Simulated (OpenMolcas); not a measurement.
How the cost of ROMP2 grows with the basis: doublet C4H5N−

C4H5N− has 10 atoms, charge -1, and is taken as a doublet. As SMILES of the parent species, `N#CC1CC1`. Geometry: relaxed at GFN2-xTB. That shape belongs to the parent species and isn't relaxed for this state.

ROMP2, 5 core orbitals frozen, energy, OpenMolcas 26.06, on 1 thread of Arm Neoverse V2, shared host. N is the number of basis functions, t the processor time.

| basis | N | t (s) | ln N | ln t |
| --- | --- | --- | --- | --- |
| 6-31G | 55 | 5.4 | 4.007 | 1.686 |
| 6-31G(d) | 80 | 12 | 4.382 | 2.485 |
| 6-31G(d,p) | 95 | 20 | 4.554 | 2.996 |
| 6-311G(d,p) | 120 | 49 | 4.787 | 3.892 |
| 6-311++G(d,p) | 145 | ? | 4.977 | ? |

Problem. Fit t = C·Nᵖ to the known rows and estimate the time in 6-311++G(d,p).

Solution. 
1. Means of the 4 rows: ln N = 4.43250, ln t = 2.7647.
2. Σ(Δln N)² = 0.32403, Σ(Δln N·Δln t) = 0.90084, so the slope is 0.90084/0.32403 = 2.7801.
3. Intercept: 2.7647 − (2.7801) × 4.43250 = -9.5581. The largest residual of the fit is 0.142.
4. ln t = -9.5581 + 2.7801 × 4.977, so t ≈ 72 s.

The run took 79 s, so the estimate is too short by a factor of about 1.1. The fitted power is 2.8, with the electron count fixed.
